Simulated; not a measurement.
The multiplicity was assumed; other spin states weren't computed.

CoH18N6 (charge +2), start 2 (charge 2, multiplicity 4)

Calculation: PBE0-D3(BJ)/def2-TZVP // PBE-D3(BJ)/def2-SVP.

```yaml
highest_occupied_spin_orbital: -14.95 eV
charge on the central atom (Mulliken): 0.70 e
total_energy: -1721.2902 Ha
cost: roughly 10 core-minutes
```

```xyz
25

Co     0.0061     0.0031     0.0053
N      2.2189    -0.0193    -0.0300
H      2.6769    -0.2794     0.8587
H      2.6002    -0.6977    -0.7102
H      2.6675     0.8730    -0.2940
N     -2.2126    -0.0791    -0.0643
H     -2.6829     0.8017    -0.3301
H     -2.5679    -0.7653    -0.7499
H     -2.6737    -0.3501     0.8198
N      0.0271     2.2187     0.0194
H      0.0697     2.6651    -0.9112
H     -0.8057     2.6453     0.4583
H      0.8176     2.6374     0.5362
N      0.0032    -2.2173     0.0813
H      0.1213    -2.6939    -0.8279
H      0.7479    -2.6238     0.6709
H     -0.8667    -2.6259     0.4601
N      0.0077     0.0256     2.2193
H     -0.1309    -0.8924     2.6724
H      0.8710     0.3927     2.6520
H     -0.7380     0.6154     2.6246
N     -0.0297     0.0760    -2.2162
H     -0.8440     0.5839    -2.5984
H      0.7828     0.5469    -2.6472
H     -0.0666    -0.8395    -2.6939
```
Charge +2, spin multiplicity 4.
